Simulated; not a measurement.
**Nudged elastic band run: CH$_{4}$BF**

input.yaml

```yaml
crystal:
  periodic: [false, false, false]
  atoms:
    - { symbol: B, position_ang: [-0.722509, 0.111374, -0.532499] }
    - { symbol: C, position_ang: [0.531302, -0.077851, 0.362183] }
    - { symbol: F, position_ang: [0.682325, -1.349014, 0.917998] }
    - { symbol: H, position_ang: [-1.504904, -0.771589, -0.726031] }
    - { symbol: H, position_ang: [-0.884957, 1.189663, -1.031659] }
    - { symbol: H, position_ang: [0.517952, 0.665566, 1.181493] }
    - { symbol: H, position_ang: [1.442091, 0.163951, -0.217284] }
basis:
  gaussian: { orbitals: "6-31G*" }
hamiltonian:
  xc: r2scan
  dispersion: d4
neb:
  order_check: false
  images: 7
  f_tol: 0.03
  max_iterations: 60
  initial_path: idpp
  final_atoms:
    - { symbol: B, position_ang: [-0.72245727, 0.11124349, -0.53271198] }
    - { symbol: C, position_ang: [0.5307838, -0.07774114, 0.36270924] }
    - { symbol: F, position_ang: [0.68638162, -1.35121262, 0.91226372] }
    - { symbol: H, position_ang: [-0.8901352, 1.19293314, -1.02299763] }
    - { symbol: H, position_ang: [-1.49914614, -0.77460192, -0.73579214] }
    - { symbol: H, position_ang: [0.51470622, 0.66136726, 1.18564177] }
    - { symbol: H, position_ang: [1.44116697, 0.1701118, -0.21491198] }
```

Launched with:

```bash
$ dft run input.yaml --threads 1 --pin off --max-ram 2048MiB --backend cpu --events-out ev --progress --plain --runs-dir out
```

Output, in part (warnings, iteration lines, the closing report on the highest movable image, with atoms numbered from 0):

```
NEB end point (image 0): max|allowed force component| = 2.723e-3 eV/Å (the criterion of neb.relax_end_points is 1.000e-2)
NEB end point (image 8): max|allowed force component| = 6.452e-3 eV/Å (the criterion of neb.relax_end_points is 1.000e-2)
NEB iter   1: max|band force component| = 1.807e0 eV/Å  barrier→ = 0.5190 eV  barrier← = 0.5190 eV  Δτ_max = 0.0975 Å  (217 SCF iters)
NEB iter   2: max|band force component| = 6.875e-1 eV/Å  barrier→ = 0.3596 eV  barrier← = 0.3596 eV  Δτ_max = 0.1992 Å  (189 SCF iters)
NEB iter   3: max|band force component| = 1.026e0 eV/Å  barrier→ = 0.3133 eV  barrier← = 0.3133 eV  Δτ_max = 0.0981 Å  (196 SCF iters)
NEB iter   4: max|band force component| = 7.349e-1 eV/Å  barrier→ = 0.2770 eV  barrier← = 0.2770 eV  Δτ_max = 0.0980 Å  (193 SCF iters)
NEB iter   5: max|band force component| = 4.119e-1 eV/Å  barrier→ = 0.2601 eV  barrier← = 0.2601 eV  CI = image 5  Δτ_max = 0.0588 Å  (195 SCF iters)
NEB iter   6: max|band force component| = 1.276e-1 eV/Å  barrier→ = 0.2572 eV  barrier← = 0.2572 eV  CI = image 5  Δτ_max = 0.0127 Å  (196 SCF iters)
NEB iter   7: max|band force component| = 5.390e-2 eV/Å  barrier→ = 0.2568 eV  barrier← = 0.2568 eV  CI = image 5  Δτ_max = 0.0117 Å  (201 SCF iters)
NEB iter   8: max|band force component| = 3.031e-2 eV/Å  barrier→ = 0.2568 eV  barrier← = 0.2568 eV  CI = image 5  Δτ_max = 0.0070 Å  (203 SCF iters)
NEB iter   9: max|band force component| = 6.963e-3 eV/Å  barrier→ = 0.2568 eV  barrier← = 0.2568 eV  CI = image 5  Δτ_max = 0.0000 Å  (382 SCF iters)
Total energy: -4491.37924081 eV, -165.0551427334 hartree
Atom 0 at    -0.724674     0.170725    -0.507986 Å, force    -0.002006    -0.000552    -0.000927 eV/Å
Atom 1 at     0.527815     0.018613     0.445646 Å, force     0.001677    -0.000571    -0.000197 eV/Å
Atom 2 at     0.932676    -1.271661    -0.005417 Å, force    -0.000222    -0.000203     0.000315 eV/Å
Atom 3 at    -1.849556     0.110962    -0.100197 Å, force     0.000249     0.000022     0.000424 eV/Å
Atom 4 at    -0.516492     0.245063    -1.683598 Å, force     0.000376     0.000439     0.000354 eV/Å
Atom 5 at     0.333947    -0.060868     1.521775 Å, force    -0.000542     0.000348    -0.000471 eV/Å
Atom 6 at     1.357584     0.719267     0.283978 Å, force     0.000468     0.000518     0.000502 eV/Å
Dipole moment:    -0.017364     0.295498     0.158318 e Å
```

The run converged. The profile has 2 maxima (images 3, 5) with wells between them (image 4): this band takes more than one step, which may be the mechanism or a detour left from its start path. A vibrational analysis at the climbing image gives one clearly imaginary mode, 251i cm⁻¹: a first-order saddle point.

Final band (atoms are numbered from 1 in the order of the input):

| image | path coordinate (Å) | energy (eV) | dihedral H5–B1–C2–F3 (°) |
| --- | --- | --- | --- |
| 0 | 0.00 | 0.000 | -180 |
| 1 | 0.52 | 0.052 | -160 |
| 2 | 1.04 | 0.193 | -132 |
| 3 | 1.56 | 0.256 | -106 |
| 4 | 2.08 | 0.218 | -85 |
| 5 | 2.60 | 0.257 | -66 |
| 6 | 3.10 | 0.183 | -46 |
| 7 | 3.61 | 0.047 | -23 |
| 8 | 4.11 | 0.000 | 0 |

Time of the run: 57 s on 1 thread of Intel(R) Xeon(R) 6975P-C (Granite Rapids) (shared host), peak memory 0.12 GiB.
